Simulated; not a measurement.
**Nudged elastic band run: FH$_{6}$NSi**

The input (input.yaml):

```yaml
crystal:
  periodic: [false, false, false]
  atoms:
    - { symbol: Si, position_ang: [-0.11237, 0.221393, 0.099772] }
    - { symbol: "N", position_ang: [0.078038, -0.098911, 1.829364] }
    - { symbol: H, position_ang: [-0.782996, -0.252902, 2.350967] }
    - { symbol: H, position_ang: [0.648201, 0.572678, 2.340202] }
    - { symbol: H, position_ang: [1.254637, 0.344058, -0.472294] }
    - { symbol: H, position_ang: [-0.868045, 1.483432, -0.181501] }
    - { symbol: H, position_ang: [-0.862459, -0.923996, -0.480168] }
    - { symbol: F, position_ang: [1.375911, -2.308784, 1.268393] }
    - { symbol: H, position_ang: [0.930084, -1.557168, 1.644566] }
basis:
  gaussian: { orbitals: def2-SVP }
hamiltonian:
  xc: pbe0
  dispersion: d4
neb:
  order_check: false
  images: 7
  f_tol: 0.05
  max_iterations: 60
  final_atoms:
    - { symbol: Si, position_ang: [0.36540846, -0.15566198, -0.31807373] }
    - { symbol: "N", position_ang: [-0.10999433, -0.34363552, 2.29640399] }
    - { symbol: H, position_ang: [-1.00692434, -0.70826104, 2.61338227] }
    - { symbol: H, position_ang: [0.0942909, 0.47790974, 2.86361711] }
    - { symbol: H, position_ang: [0.73613562, -0.13051449, -1.77419786] }
    - { symbol: H, position_ang: [0.4427192, 1.25602535, 0.14413732] }
    - { symbol: H, position_ang: [-0.99254174, -0.75989197, -0.2563895] }
    - { symbol: F, position_ang: [1.53468509, -1.1139378, 0.31071173] }
    - { symbol: H, position_ang: [0.59722213, -1.04223229, 2.51970967] }
  initial_path:
    images:
      - { positions_ang: [[-0.11237, 0.221393, 0.099772], [0.078038, -0.098911, 1.829364], [-0.782996, -0.252902, 2.350967], [0.648201, 0.572678, 2.340202], [1.254637, 0.344058, -0.472294], [-0.868045, 1.483432, -0.181501], [-0.862459, -0.923996, -0.480168], [1.375911, -2.308784, 1.268393], [0.930084, -1.557168, 1.644566]] }
      - { positions_ang: [[-0.08754152, 0.17194788, 0.07735694], [0.06136028, -0.0830988, 1.91681425], [-0.80152603, -0.27210191, 2.44100612], [0.70907101, 0.48686418, 2.43183751], [1.28051149, 0.27055412, -0.47696857], [-0.83032441, 1.41788064, -0.24504014], [-0.82062681, -0.98314091, -0.48537447], [1.28038015, -2.1017429, 1.08978143], [0.86969684, -1.4273623, 1.64988792]] }
      - { positions_ang: [[-0.06271304, 0.12250276, 0.05494188], [0.04468256, -0.06728661, 2.0042645], [-0.82005606, -0.29130182, 2.53104525], [0.76994102, 0.40105036, 2.52347302], [1.30638598, 0.19705024, -0.48164315], [-0.79260382, 1.35232927, -0.30857928], [-0.77879462, -1.04228581, -0.49058093], [1.1848493, -1.89470181, 0.91116986], [0.80930969, -1.2975566, 1.65520985]] }
      - { positions_ang: [[-0.03788456, 0.07305765, 0.03252682], [0.02800483, -0.05147441, 2.09171475], [-0.8385861, -0.31050173, 2.62108437], [0.83081103, 0.31523654, 2.61510853], [1.33226047, 0.12354637, -0.48631772], [-0.75488323, 1.28677791, -0.37211841], [-0.73696243, -1.10143072, -0.4957874], [1.08931845, -1.68766071, 0.73255829], [0.74892253, -1.16775089, 1.66053177]] }
      - { positions_ang: [[-0.01305607, 0.02361253, 0.01011176], [0.01132711, -0.03566222, 2.179165], [-0.85711613, -0.32970165, 2.7111235], [0.89168103, 0.22942272, 2.70674404], [1.35813496, 0.05004249, -0.49099229], [-0.71716265, 1.22122655, -0.43565755], [-0.69513023, -1.16057562, -0.50099386], [0.9937876, -1.48061961, 0.55394671], [0.68853537, -1.03794519, 1.66585369]] }
      - { positions_ang: [[0.08156006, -0.0212061, -0.07193461], [-0.01900325, -0.11265554, 2.20847475], [-0.89456818, -0.4243415, 2.68668819], [0.6923335, 0.29154448, 2.74596231], [1.20263513, 0.00490324, -0.81179369], [-0.42719218, 1.22992625, -0.29070883], [-0.76948311, -1.06040471, -0.43984277], [1.12901197, -1.38894916, 0.49313797], [0.66570706, -1.03901697, 1.87931769]] }
      - { positions_ang: [[0.17617619, -0.06602472, -0.15398098], [-0.04933361, -0.18964887, 2.2377845], [-0.93202023, -0.51898135, 2.66225289], [0.49298597, 0.35366623, 2.78518058], [1.04713529, -0.040236, -1.13259508], [-0.13722172, 1.23862595, -0.14576011], [-0.84383599, -0.96023379, -0.37869168], [1.26423634, -1.29727871, 0.43232922], [0.64287875, -1.04008874, 2.09278168]] }
      - { positions_ang: [[0.27079233, -0.11084335, -0.23602736], [-0.07966397, -0.26664219, 2.26709424], [-0.96947229, -0.61362119, 2.63781758], [0.29363844, 0.41578798, 2.82439884], [0.89163546, -0.08537525, -1.45339647], [0.15274874, 1.24732565, -0.0008114], [-0.91818886, -0.86006288, -0.31754059], [1.39946072, -1.20560825, 0.37152047], [0.62005044, -1.04116052, 2.30624568]] }
      - { positions_ang: [[0.36540846, -0.15566198, -0.31807373], [-0.10999433, -0.34363552, 2.29640399], [-1.00692434, -0.70826104, 2.61338227], [0.0942909, 0.47790974, 2.86361711], [0.73613562, -0.13051449, -1.77419786], [0.4427192, 1.25602535, 0.14413732], [-0.99254174, -0.75989197, -0.2563895], [1.53468509, -1.1139378, 0.31071173], [0.59722213, -1.04223229, 2.51970967]] }
```

Run as:

```bash
$ dft run input.yaml --threads 1 --pin off --max-ram 2048MiB --backend cpu --events-out ev --progress --plain --runs-dir out
```

Output, in part (warnings, iteration lines, the closing report on the highest movable image, with atoms numbered from 0):

```
NEB end point (image 0): max|allowed force component| = 1.818e-2 eV/Å (the criterion of neb.relax_end_points is 1.000e-2)
NEB end point (image 8): max|allowed force component| = 9.046e-3 eV/Å (the criterion of neb.relax_end_points is 1.000e-2)
NEB iter   1: max|band force component| = 4.792e0 eV/Å  barrier→ = 2.4424 eV  barrier← = 2.9812 eV  Δτ_max = 0.1984 Å  (209 SCF iters)
NEB iter   2: max|band force component| = 2.150e0 eV/Å  barrier→ = 1.1662 eV  barrier← = 1.7050 eV  Δτ_max = 0.1989 Å  (185 SCF iters)
NEB iter   3: max|band force component| = 2.892e0 eV/Å  barrier→ = 1.0258 eV  barrier← = 1.5646 eV  Δτ_max = 0.0992 Å  (186 SCF iters)
NEB iter   4: max|band force component| = 1.521e0 eV/Å  barrier→ = 0.8516 eV  barrier← = 1.3904 eV  Δτ_max = 0.1015 Å  (176 SCF iters)
NEB iter   5: max|band force component| = 1.168e0 eV/Å  barrier→ = 0.6938 eV  barrier← = 1.2326 eV  Δτ_max = 0.0998 Å  (178 SCF iters)
NEB iter   6: max|band force component| = 1.065e0 eV/Å  barrier→ = 0.5026 eV  barrier← = 1.0414 eV  Δτ_max = 0.0999 Å  (176 SCF iters)
NEB iter   7: max|band force component| = 1.574e0 eV/Å  barrier→ = 0.5375 eV  barrier← = 1.0763 eV  Δτ_max = 0.0501 Å  (177 SCF iters)
NEB iter   8: max|band force component| = 4.649e-1 eV/Å  barrier→ = 0.5455 eV  barrier← = 1.0843 eV  CI = image 2  Δτ_max = 0.1004 Å  (178 SCF iters)
NEB iter   9: max|band force component| = 3.705e-1 eV/Å  barrier→ = 0.5851 eV  barrier← = 1.1239 eV  CI = image 2  Δτ_max = 0.0987 Å  (179 SCF iters)
NEB iter  10: max|band force component| = 2.687e-1 eV/Å  barrier→ = 0.5857 eV  barrier← = 1.1245 eV  CI = image 2  Δτ_max = 0.0865 Å  (181 SCF iters)
NEB iter  11: max|band force component| = 2.537e-1 eV/Å  barrier→ = 0.5798 eV  barrier← = 1.1186 eV  CI = image 2  Δτ_max = 0.0551 Å  (179 SCF iters)
NEB iter  12: max|band force component| = 1.024e-1 eV/Å  barrier→ = 0.5791 eV  barrier← = 1.1179 eV  CI = image 2  Δτ_max = 0.0104 Å  (175 SCF iters)
NEB iter  13: max|band force component| = 4.806e-2 eV/Å  barrier→ = 0.5786 eV  barrier← = 1.1174 eV  CI = image 2  Δτ_max = 0.0000 Å  (309 SCF iters)
Total energy: -12168.83658685 eV, -447.1964962331 hartree
Atom 0 at     0.073208    -0.097061     0.108599 Å, force    -0.008146     0.007895    -0.004573 eV/Å
Atom 1 at     0.121810    -0.174736     1.987759 Å, force     0.043503    -0.039237    -0.046183 eV/Å
Atom 2 at    -0.789023    -0.241180     2.439724 Å, force     0.003562     0.006817     0.014424 eV/Å
Atom 3 at     0.657018     0.573032     2.427146 Å, force    -0.021743     0.006628     0.019794 eV/Å
Atom 4 at     1.372930     0.261093    -0.517850 Å, force    -0.002835     0.000567     0.004377 eV/Å
Atom 5 at    -0.700607     1.204060    -0.022322 Å, force    -0.003540     0.005453    -0.005788 eV/Å
Atom 6 at    -0.865625    -1.070136    -0.509188 Å, force     0.000746     0.004639     0.001463 eV/Å
Atom 7 at     1.081568    -1.788564     0.742283 Å, force     0.007630    -0.026009    -0.003369 eV/Å
Atom 8 at     0.709723    -1.186707     1.743151 Å, force    -0.019178     0.033247     0.019854 eV/Å
Dipole moment:    -0.231514     0.397185     0.633745 e Å
```

It converged. A structure lower than the last end lies on the path between it and the top, so the climb from that side starts below the end, which may itself be a saddle point or a shallow side well. A vibrational analysis at the climbing image gives one clearly imaginary mode, 658i cm⁻¹: a first-order saddle point. The orbitals stay closed-shell, which can raise the energy where a bond breaks towards radicals; this wasn't checked here.

Final band (atoms are numbered from 1 in the order of the input):

```json
{"image": "0", "path coordinate (Å)": "0.00", "energy (kcal/mol)": "0.0", "Si1–N2 (Å)": "1.77", "F8–H9 (Å)": "0.95", "Si1–F8 (Å)": "3.16"}
{"image": "1", "path coordinate (Å)": "0.58", "energy (kcal/mol)": "3.1", "Si1–N2 (Å)": "1.80", "F8–H9 (Å)": "0.98", "Si1–F8 (Å)": "2.60"}
{"image": "2", "path coordinate (Å)": "1.15", "energy (kcal/mol)": "13.3", "Si1–N2 (Å)": "1.88", "F8–H9 (Å)": "1.23", "Si1–F8 (Å)": "2.07"}
{"image": "3", "path coordinate (Å)": "1.75", "energy (kcal/mol)": "3.1", "Si1–N2 (Å)": "2.01", "F8–H9 (Å)": "1.80", "Si1–F8 (Å)": "1.75"}
{"image": "4", "path coordinate (Å)": "2.35", "energy (kcal/mol)": "-0.5", "Si1–N2 (Å)": "2.12", "F8–H9 (Å)": "2.14", "Si1–F8 (Å)": "1.69"}
{"image": "5", "path coordinate (Å)": "2.95", "energy (kcal/mol)": "-5.3", "Si1–N2 (Å)": "2.26", "F8–H9 (Å)": "2.28", "Si1–F8 (Å)": "1.67"}
{"image": "6", "path coordinate (Å)": "3.55", "energy (kcal/mol)": "-11.1", "Si1–N2 (Å)": "2.41", "F8–H9 (Å)": "2.44", "Si1–F8 (Å)": "1.65"}
{"image": "7", "path coordinate (Å)": "4.15", "energy (kcal/mol)": "-12.5", "Si1–N2 (Å)": "2.63", "F8–H9 (Å)": "2.51", "Si1–F8 (Å)": "1.64"}
{"image": "8", "path coordinate (Å)": "4.74", "energy (kcal/mol)": "-12.4", "Si1–N2 (Å)": "2.66", "F8–H9 (Å)": "2.40", "Si1–F8 (Å)": "1.64"}
```

Run time: 3.2 min on 1 thread of Arm Neoverse V2 (shared host), peak memory 0.14 GiB.
